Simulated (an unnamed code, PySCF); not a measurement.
Gas-phase reaction (SMILES): CC(C)CCO + 4 C (CH4) → 4 CC (C2H6) [ethane] + CO (CH4O) [methanol]; bond separation energy.

Geometries: B3LYP-D3(BJ)/def2-TZVP minima from the unnamed code, one conformer each, not searched for the lowest. Correlated levels leave the core frozen unless marked. No spin-orbit coupling. Non-relativistic. CBS marks a two-point X^-3 extrapolation of the correlation energy; Hartree-Fock from the larger set. [CCSD(T)-MP2]/basis is that difference in the basis named. Thermal terms are rigid-rotor harmonic-oscillator values from B3LYP-D3(BJ) frequencies (PySCF) at 298.15 K and 1 atm. 1 Eh = 627.5095 kcal/mol.

```json
[
 {"species": "CC(C)CCO", "E, RI-MP2/CBS(cc-pVTZ,cc-pVQZ)+[CCSD(T)-MP2]/cc-pVTZ (unnamed code) (Eh)": "-272.66130", "E, r2SCAN-D4/def2-TZVPD (unnamed code + dftd4) (Eh)": "-272.92099", "H - E (Eh)": "0.17381", "G - E (Eh)": "0.13270"},
 {"species": "C (CH4)", "E, RI-MP2/CBS(cc-pVTZ,cc-pVQZ)+[CCSD(T)-MP2]/cc-pVTZ (unnamed code) (Eh)": "-40.46125", "E, r2SCAN-D4/def2-TZVPD (unnamed code + dftd4) (Eh)": "-40.49957", "H - E (Eh)": "0.04840", "G - E (Eh)": "0.02728"},
 {"species": "CC (C2H6)", "E, RI-MP2/CBS(cc-pVTZ,cc-pVQZ)+[CCSD(T)-MP2]/cc-pVTZ (unnamed code) (Eh)": "-79.71807", "E, r2SCAN-D4/def2-TZVPD (unnamed code + dftd4) (Eh)": "-79.79874", "H - E (Eh)": "0.07887", "G - E (Eh)": "0.05302"},
 {"species": "CO (CH4O)", "E, RI-MP2/CBS(cc-pVTZ,cc-pVQZ)+[CCSD(T)-MP2]/cc-pVTZ (unnamed code) (Eh)": "-115.61425", "E, r2SCAN-D4/def2-TZVPD (unnamed code + dftd4) (Eh)": "-115.70530", "H - E (Eh)": "0.05533", "G - E (Eh)": "0.02827"}
]
```

**Question.** Work out ΔE and ΔH, ΔG, ΔS and the equilibrium constant at 298.15 K at the first level, then ΔH at the second.

**Answer.** 
1. ΔE = [4×(-79.71807) + (-115.61425)] - [(-272.66130) + 4×(-40.46125)] = 0.01977 Eh = 12.4 kcal/mol at RI-MP2/CBS(cc-pVTZ,cc-pVQZ)+[CCSD(T)-MP2]/cc-pVTZ.
2. The terms H - E add up to 0.00340 Eh, so ΔH = (0.01977 + (0.00340))×627.5095 = 14.5 kcal/mol.
3. The terms G - E add up to -0.00147 Eh, so ΔG = 11.5 kcal/mol, and ΔS = (0.00340 - (-0.00147))×627509.5/298.15 = 10.2 cal/(mol K).
4. log10 K = -ΔG/(RT ln 10) = -8.4, with RT ln 10 = 1.3642 kcal/mol.
5. At r2SCAN-D4/def2-TZVPD the same steps give ΔE = 11.9 and ΔH = 14.1 kcal/mol, a shift of -0.5 from the first level before rounding.
6. Tabulated enthalpies of formation (CC(C)CCO -71.9 kcal/mol, CRC Handbook; C (CH4) -17.8 kcal/mol, ATcT 1.112; CC (C2H6) -20.0 kcal/mol, ATcT 1.112; CO (CH4O) -48.0 kcal/mol, ATcT 1.112) give ΔH = 15.1, so the errors are -0.6 and -1.0 kcal/mol; the tables hold anharmonic motion, scalar relativity, and any other conformers, which both levels lack, and core correlation, which the frozen-core level lacks. G2/97 and CRC values are older and not checked against later work.
